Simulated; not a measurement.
System: Ni (P6₃/mmc, No. 194; start mp-10257; another form than the element's usual one). Method: r²SCAN (PAW).

Numerical settings: plane-wave cutoff 500 eV, 36×36×18 k mesh (along the axes of the cell as run), Fermi–Dirac smearing 0.1 eV, spin-polarised start, scalar-relativistic PAW data made under PBE.

Cell (relaxed at this level):

Ni is taken in the hexagonal space group P6₃/mmc (No. 194), the hcp (Mg type) structure, Pearson symbol hP2. Cell: a = b = 2.4533 Å, c = 4.0443 Å, α = β = 90.00°, γ = 120.00°. Ni on 2c sees 12 Ni at 2.453–2.469 Å (anticuboctahedral). (Neighbours: up to the widest gap in distance over summed covalent radii, below 1.35, at either atom.)

Task: What does this level give for the magnetic moment per atom (the cell's total over its atoms)?

Result: 
magnetic moment per atom (the cell's total over its atoms): 0.72 μB

The run finds no gap.

Note: the magnetic order was assumed, not searched for or taken from measurement; the relaxation could not lower the start's symmetry, so the cell can be a saddle point above a distorted one.

Moments are spin moments.

The computed numbers hold no vibrational or temperature effects.

A start named mp-… is a Materials Project structure, which can be a computed phase never made.

The program is a code for electronic structure.
